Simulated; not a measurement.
ClH$_{2}$MgN, SMILES `[NH2][Mg][Cl]`. Charge 0, multiplicity 1.

```csv
atom,x (Å),y (Å),z (Å)
N1,-0.911,-0.239,-0.104
Mg2,0.891,0.234,0.103
Cl3,2.990,0.784,0.344
H4,-1.273,-1.171,-0.231
H5,-1.697,0.393,-0.112
```

(1) What are the harmonic wavenumbers in cm⁻¹ at PBE0-D4/def2-TZVP (finite differences of forces, unscaled)? (Estimate.)

(2) Is this a minimum?

(3) Give the ideal-gas thermochemistry at 298.15 K and 1 bar (rigid rotor, harmonic oscillator; point group C2v, symmetry number 2).

## Answers

(1) The calculation gave: 120, 130, 287, 400, 542, 763, 1558, 3589, 3670.

(2) Yes, all 9 modes are real.

(3) Zero-point energy 66.1 kJ/mol; H(298) − E = 82.4 kJ/mol; entropy 289.9 J/(mol·K), of which translation 162.8, rotation 88.1, vibration 39.0; G(298) − E = -4.1 kJ/mol.

Wall-clock times of runs on this molecule (5 atoms): PBE0-D4/def2-TZVP relaxation, 6 s; PBE0-D4/def2-TZVP vibrational analysis, 25 s. They ran on 2 threads (processor not recorded). The program was a development build.
